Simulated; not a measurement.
Born–Oppenheimer molecular dynamics of BFH3N (6 atoms, charge 0, multiplicity 1). It starts from a relaxed structure.

Theory: RKS LDA/def2-mTZVP.

```yaml
ensemble: NVT, Langevin thermostat
time_step: 2.5 fs
steps_asked: 40
set_temperature: 700 K
friction: 0.01 /fs
seed: 38484
```

First frame:

```xyz
6
Properties=species:S:1:pos:R:3
B 0.066 0.017 -0.046
F -0.029 -0.648 1.111
N 1.272 0.011 -0.729
H 2.100 -0.480 -0.389
H 1.406 0.497 -1.613
H -0.899 0.604 -0.466
```

Question: What does the run give?

Answer: The run went to its last step.

```json
{"steps done": "40", "time covered": "100 fs", "mean temperature over the second half": "655 K", "spread of the potential energy over the second half": "24.5 meV per atom", "mean potential energy of the second half above the start": "91.1 meV per atom"}
```

A step of 2.5 fs is long for free X–H stretches (periods near 10 fs) and can bias their spread and the temperature. A run of 0.1 ps of so small a system gives no equilibrium averages.

Question: What happens to the structure?

Answer: The same pairs are bonded in the first frame and the last. Pairs count as bonded within 1.25 times the sum of covalent radii (0.12 Å more for H–H). The details hang on the random start.

Question: How do temperature and energy run in time?

Answer: 
```tsv
time (fs)	T (K)	potential energy less start (eV)
0.0	583	0.000
7.5	403	0.296
15.0	656	0.808
22.5	402	0.685
30.0	748	0.659
37.5	696	1.006
45.0	1049	0.516
52.5	571	0.831
60.0	536	0.639
67.5	645	0.543
75.0	706	0.568
82.5	682	0.462
90.0	706	0.499
97.5	545	0.535
```

Run time: 28 s on 2 threads of Arm Neoverse N1, on a shared host, peak memory 0.1 GiB.
